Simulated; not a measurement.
`C#CCNC#C`, charge 0, multiplicity 1.

Question: Give a relaxed structure at PBE0-D4/def2-TZVP. (Best estimate.)

Answer: The calculation gave: 
```xyz
11

C    -2.0459   -0.2850    1.3685
C    -0.9497   -0.5815    0.9814
C     0.3972   -0.9056    0.5239
N     1.1733    0.2435    0.0705
C     0.8501    0.7841   -1.1137
C     0.5929    1.2269   -2.2015
H    -3.0224   -0.0241    1.7025
H     0.9521   -1.3901    1.3319
H     0.3486   -1.6189   -0.3021
H     1.3387    0.9247    0.7983
H     0.3651    1.6261   -3.1596
```
This is one stationary point; other conformers may exist.

Wall-clock time of a run on this molecule (11 atoms): PBE0-D4/def2-TZVP relaxation, 25 s. It ran on 4 threads of Arm Neoverse V1. The host was shared, and the program was a development build.
